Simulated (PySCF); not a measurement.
Gas-phase reaction: CH3CHO (ethanal) + 4 Al(CH3)3 = Al(CH3)2OH + 3 AlCH3 + 3 C3H8

Computed with PySCF and rigid-rotor harmonic-oscillator thermochemistry at 1 bar. † marks an energy on the PBE0/def2-TZVP geometry and frequencies; other levels use their own. All species are closed-shell singlets. Al(CH3)2OH, AlCH3: computed as isolated molecules; such fragments, hydroxides, amides, oligomers or adducts are transient or little studied in the gas.

r2SCAN/def2-TZVP† gives ΔH°(298 K) = 330 kJ.

What do PBE/def2-TZVP†, PBE/def2-SVP, PBE0/def2-QZVP† give?

PBE/def2-TZVP†: 270 kJ; PBE/def2-SVP: 258 kJ; PBE0/def2-QZVP†: 270 kJ. For scale, ΔH°(298 K) is 330 kJ at this level, 267 kJ at ωB97M-V/def2-TZVP†, and runs from 176 to 330 kJ over the 18 levels computed.
